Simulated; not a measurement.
AlH$_{3}$N, SMILES `[NH2][AlH]` radical. The species carries charge 0 and has multiplicity 2.

Z-matrix (Å, degrees):
```
N
Al 1 1.774
H 1 1.007 2 125.4
H 1 1.009 2 124.3 3 -180.0
H 2 1.604 1 115.7 3 180.0
```

Task: List the harmonic frequencies (cm⁻¹, unscaled) at PBE0-D4/def2-TZVP. (Best estimate.)

Result: The calculation gave: 405, 475, 483, 721, 803, 1559, 1823, 3589, 3687.

Task: Is this a minimum?

Result: Yes, all 9 modes are real.

Task: Give the ideal-gas thermochemistry at 298.15 K and 1 bar (rigid rotor, harmonic oscillator; point group Cs, symmetry number 1).

Result: Zero-point energy 81.0 kJ/mol; H(298) − E = 93.5 kJ/mol; entropy 257.7 J/(mol·K), of which translation 156.1, rotation 83.9, vibration 12.0, electronic 5.8; G(298) − E = 16.7 kJ/mol.

Task: Rotational constants (cm⁻¹)?

Result: 5.079, 0.4574, 0.4196.

Wall times of runs on this molecule (5 atoms): PBE0-D4/def2-TZVP relaxation, 5.5 s; PBE0-D4/def2-TZVP vibrational analysis, 16 s. They ran on 2 threads (processor not recorded). The program was a development build.
